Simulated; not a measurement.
C3H5F, SMILES `FC1CC1` from Hartree–Fock to CCSD(T)

```xyz
9

F     1.869    0.155    0.382
C     0.739   -0.207   -0.294
C    -0.405    0.735   -0.273
C    -0.457   -0.559    0.507
H     0.979   -0.760   -1.195
H    -0.269    1.643    0.300
H    -1.006    0.840   -1.167
H    -0.355   -0.483    1.582
H    -1.095   -1.362    0.160
```

The species carries charge 0 and has multiplicity 1. The structure was optimised at the PBE0-D4/def2-TZVP level. Frozen core, restricted reference, the Gaussian-basis code of the program. CBS rows extrapolate triple and quadruple zeta; past MP2 they add the triple-zeta difference.

```json
{"basis": "def2-SVP", "HF (Eh)": "-215.74415", "MP2 corr.": "-0.59567"}
{"basis": "def2-TZVPP", "HF (Eh)": "-215.99743", "MP2 corr.": "-0.75116"}
{"basis": "def2-QZVPP", "HF (Eh)": "-216.00713", "MP2 corr.": "-0.80701"}
```

(1) Estimate the CCSD correlation energy and the (T) correction in each basis where they were run (hartree).

Results:

(1) 
| basis | CCSD corr. | (T) |
| --- | --- | --- |
| def2-SVP | -0.63201 | -0.01684 |
| def2-TZVPP | -0.77839 | -0.02897 |
| CBS(def2) | -0.87562 | as TZ |

Wall-clock times of runs on this molecule (9 atoms): PBE0-D4/def2-SVP single point, 1.1 s; CCSD(T)/def2-SVP single point, 1.7 s; PBE0-D4/def2-QZVPP single point, 8 s; PBE0-D4/def2-TZVP relaxation, 18 s; CCSD(T)/def2-TZVPP single point, 25 s; PBE0-D4/def2-TZVP vibrational analysis, 61 s. They ran on 2 threads (processor not recorded). The program was a development build.
